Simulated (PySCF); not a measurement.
C4H6F2.
Cartesian coordinates in Å at the PBE0-D3(BJ)/def2-SVP level; atoms count from 1:
```
atom  x, y, z in Å
F1    -1.057   -1.896    0.559
C2    -0.591   -0.854   -0.174
C3     0.914   -0.580   -0.185
C4     0.555    0.922   -0.201
C5    -0.816    0.559    0.381
F6    -0.766    0.544    1.751
H7    -0.994   -0.925   -1.200
H8     1.346   -0.868    0.784
H9     1.519   -1.000   -1.000
H10    1.157    1.601    0.419
H11    0.475    1.335   -1.217
H12   -1.712    1.123    0.073
```

Jobs on this species (12 atoms, 48 electrons) with PySCF (density fitting). Hardware of each: one thread, Arm Neoverse V1 (aarch64), on a shared host. Times come from a shared host and carry two figures at best. Peak memory is the resident size of the whole Python process, interpreter and libraries included.

Task: Rank these jobs by wall time, shortest first.
A. delta-SCF UKS HF, pcX-2 on the ionised atom, pcseg-1 elsewhere, spin-free X2C; ΔSCF core ionisation, 3 holes; 145 basis functions
B. PBE0-D3(BJ)/def2-SVP, grid level 1; geometry optimisation from a GFN2-xTB start shaken at random; 114 basis functions
C. delta-SCF UKS SCAN, def2-TZVP on the ionised atom, pcseg-1 elsewhere, spin-free X2C; ΔSCF core ionisation, 3 holes; 131 basis functions

Result: A (12 s), C (20 s), B (47 s).

All jobs:

```tsv
level and settings	work	basis functions	SCF cycles	wall time	peak memory
delta-SCF UKS HF, pcX-2 on the ionised atom, pcseg-1 elsewhere, spin-free X2C	ΔSCF core ionisation, 3 holes	145	45	12 s	0.55 GiB
delta-SCF UKS PBE, pcX-2 on the ionised atom, pcseg-1 elsewhere, spin-free X2C	ΔSCF core ionisation, 3 holes	145	48	13 s	0.55 GiB
delta-SCF UKS SCAN, pcX-1 on the ionised atom, pcseg-1 elsewhere, spin-free X2C	ΔSCF core ionisation, 3 holes	124	50	18 s	0.55 GiB
delta-SCF UKS SCAN, def2-TZVP on the ionised atom, pcseg-1 elsewhere, spin-free X2C	ΔSCF core ionisation, 3 holes	131	49	20 s	0.55 GiB
delta-SCF UKS SCAN, pcX-2 on the ionised atom, pcseg-1 elsewhere, spin-free X2C	ΔSCF core ionisation, 3 holes	145	52	22 s	0.50 GiB
delta-SCF UKS SCAN, pcX-2 on the ionised atom, pcseg-1 elsewhere, non-relativistic	ΔSCF core ionisation, 3 holes	145	52	22 s	0.55 GiB
delta-SCF UKS PBE0, pcX-2 on the ionised atom, pcseg-1 elsewhere, spin-free X2C	ΔSCF core ionisation, 3 holes	145	46	22 s	0.55 GiB
delta-SCF UKS B3LYP, pcX-2 on the ionised atom, pcseg-1 elsewhere, spin-free X2C	ΔSCF core ionisation, 3 holes	145	46	23 s	0.55 GiB
PBE0-D3(BJ)/def2-SVP, grid level 1	geometry optimisation from a GFN2-xTB start shaken at random	114	62	47 s	0.48 GiB
```

Task: What do all jobs in the table cost together?

Result: About 3.3 min; the longest takes about 24 % of that, and about 3.9 times as long as the shortest.
